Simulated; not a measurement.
For hcp Pb (model structure), rVV10 (plane waves, PAW) gives:

* **lattice parameter a**: 3.551 Å
* **lattice parameter c**: 5.921 Å

What does r²SCAN (plane waves, PAW) give for the same quantities?


- lattice constant a: 3.496 Å (shrinks by 1.5 %)
- lattice parameter c: 5.865 Å (shrinks by 0.9 %)

Changes are worked out from the printed values.

Unless a cell is named, each level is at its own relaxed cell (rVV10 32.34, r²SCAN 31.04 Å³/atom).

Levels without +SOC leave out spin–orbit coupling, which shifts energies and cells of such heavy elements.

The program's density-functional and Hartree–Fock values are scalar-relativistic unless marked +SOC, with PAW data made under PBE.

A model structure was made by putting elements into a prototype or built by hand; it is no filed structure, need not be a known phase, and can be a saddle point held by its symmetry.
